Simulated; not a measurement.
C₂H₃Cl, triplet, at a GFN2-xTB geometry of the parent state (a higher spin typed on purpose: for a closed-shell molecule this is an excited state).

Here is a job for the program.
Input:
```yaml
crystal:
  periodic: [false, false, false]
  atoms:
    - {symbol: C, position_ang: [-0.00166171, 0.75402237, -0.00088725]}
    - {symbol: C, position_ang: [1.28837330, 1.02145870, -0.01345388]}
    - {symbol: Cl, position_ang: [-0.62447944, -0.84989830, 0.00694605]}
    - {symbol: H, position_ang: [-0.77301421, 1.50855401, 0.00553160]}
    - {symbol: H, position_ang: [2.03491225, 0.24685501, -0.01961314]}
    - {symbol: H, position_ang: [1.63398290, 2.03997571, -0.01795455]}
basis:
  gaussian:
    orbitals: cc-pVDZ
hamiltonian:
  xc: pbe
magnetization: {spin_polarized: true, initial_magnetization: 2}
```

Task: What does this run give for the total energy, <S^2>, number of basis functions?

Result: 
```json
{
 "total_energy": "-537.7372 Eh",
 "<S^2>": "2.005",
 "number_of_basis_functions": "61"
}
```
